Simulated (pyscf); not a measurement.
Elementary routes open to H₃Si–AsH–SiH₃ + water (H₂O) in the gas phase (singlet surface):
A. HO–SiH₂–AsH–SiH₃ + hydrogen (H₂) (H–Si, H–O broken; O–Si, H–H formed)
B. silanol (HO–SiH₃) + H₃Si–AsH₂ (As–Si, H–O broken; O–Si, As–H formed)

Single points on ωB97X-D3(BJ)/def2-SVP structures (PySCF, gas phase).

Question: Rank the routes by free-energy barrier at 600 K, lowest first, for ωB97M-D3(BJ)/def2-TZVP energies (ideal gas, 1 atm, RRHO with modes under 100 cm⁻¹ raised to 100, one conformer, R ln 2 for chiral ones without a mode under 150 cm⁻¹).

Answer: A (2.41 eV), B (2.45 eV)

Route A is the fastest of these, ahead of the next by 0.04 eV. The most stable products are those of B (ΔG = -0.68 eV), whose barrier is 0.04 eV higher: the kinetic and the thermodynamic product differ. At 1200 K A is still the fastest. Only these routes are compared; each barrier is that of the saddle found, and lower ones may exist. Elements up to Kr have no core potential and no relativistic terms here.
